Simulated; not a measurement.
# A rate constant, worked out

An elementary step of CH$_{4}$O$_{4}$, closed shell (CH₂O₃ ([O][C]([OH])[OH]) + H₂O → CH₂O₃ ([O][C]([OH])[OH]) + H₂O; H–O, H–O broken or loosened, H–O, O–H formed or tightened). The start structure is the complex of the reactants, bound by 0.48 eV, and the electronic barrier above it is 0.651 eV by CCSD(T) at an estimated basis limit (MP2 extrapolated from triple and quadruple zeta, plus CCSD(T) − MP2 in triple zeta). Program: an electronic-structure code. Basis: def2-TZVPP and def2-QZVPP. Cores are frozen in the correlated methods. Extrapolation: Hartree–Fock as exp(−7.88 √X), correlation as X^−2.97. Harmonic wavenumbers at PBE0-D4/def2-TZVP, in cm⁻¹:

Start: 95, 182, 230, 299, 380, 572, 579, 645, 683, 820, 946, 1033, 1229, 1402, 1547, 1630, 1813, 3283, 3641, 3836, 3915.

Saddle: 1303i, 138, 461, 514, 562, 580, 614, 685, 811, 838, 1060, 1239, 1356, 1395, 1513, 1623, 1642, 1831, 2091, 3824, 3887.

Problem. Work out the transition-state-theory rate constant at 400 K from these numbers alone (harmonic vibrations; rotation, path degeneracy and anharmonicity left out), and the Wigner tunnelling factor. Use 1 cm⁻¹ = 1.2398 × 10⁻⁴ eV and k_B = 8.617 × 10⁻⁵ eV/K.

Solution. Zero-point energies, half the sums: start 28760/2 cm⁻¹ = 1.7829 eV; saddle, real modes only, 26664/2 cm⁻¹ = 1.6530 eV.
Barrier with zero-point energy: 0.651 + 1.6530 − 1.7829 = 0.5211 eV.
k_BT = 0.03447 eV, so the barrier is 15.12 k_BT.
Vibrational partition functions from the zero-point level, ln q = −Σ ln(1 − exp(−hν/k_BT)): start 3.861, saddle 1.967.
k = (k_BT/h) exp(ln q‡ − ln q) exp(−E0/k_BT), with log₁₀(k_BT/h in s⁻¹) = 12.92: log₁₀ k = 12.92 + (-1.894 − 15.12)/2.3026 = 5.53, so k ≈ 3 × 10^(5) s⁻¹.
Wigner factor: 1 + (hν‡/k_BT)²/24 = 1 + (4.69)²/24 = 1.92, too large for this simple formula to be trusted. A change of 1 kcal/mol (0.043 eV) in the barrier would change k by a factor of 3.5 at this temperature.

T1 diagnostic: at most 0.015.

Labels in which every atom is bracketed show which atoms are joined, not bond orders.

For scale, one of the runs: CCSD(T)/def2-TZVPP, 211 basis functions, launched by `dft run in.yaml --threads 4 --pin off --events-out ev --progress --plain --max-ram 9574MiB`. The run took 2.4 min on 4 CPU threads of an Arm Neoverse N1 (shared host), with 3.4 GiB of host memory at its peak.
